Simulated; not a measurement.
Input file:

```yaml
crystal:
  periodic: [false, false, false]
  atoms:
    - {symbol: C, position_ang: [0.000000, 0.000000, 0.314650]}
    - {symbol: Be, position_ang: [0.000000, 0.000000, -2.511458]}
    - {symbol: H, position_ang: [0.000000, 0.000000, 2.196808]}
basis:
  gaussian: {orbitals: "6-31G*"}
correlation: {method: fic_mrcisd_q, electrons: outside_noble_gas, active_space: {window: {electrons: 3, orbitals: 3}}}
magnetization: {spin_polarized: true, initial_magnetization: 1}
```

```sh
$ dft run in.yaml --threads 1 --pin off --events-out ev --progress --plain --max-ram 2393MiB
```

(1) How does this run end?

## Answers

(1) Refused. The input was made wrong on purpose (active space on unrestricted orbitals), so the run isn't a sound calculation of what was asked.
```
Error: invalid value for `correlation.active_space`: it starts from restricted Hartree–Fock orbitals; set hamiltonian.xc: hf without magnetization.spin_polarized
```

The run behind this (3 atoms in its input) lasted 0.03 s of wall time on one thread of Arm Neoverse V2. The host was shared, so the time is rough. The program was a development build.
